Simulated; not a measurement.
System: HgI (I4/mmm, No. 139). Method: PBE-D4 (plane waves, PAW).

Run with plane-wave cutoff 500 eV, scalar-relativistic PAW data made under PBE.

Computed at the level's own relaxed cell.

Predict the volume per atom, lattice parameter a and lattice parameter c.


* **volume per atom**: 34.81 Å³/atom
* **lattice parameter a**: 4.862 Å
* **lattice parameter c**: 11.780 Å

Spin–orbit coupling is not included; it can shift volumes and moduli of such heavy elements.

The computed numbers hold no vibrational or temperature effects.

Cost on a shared machine: very roughly 2.4 core-minutes.
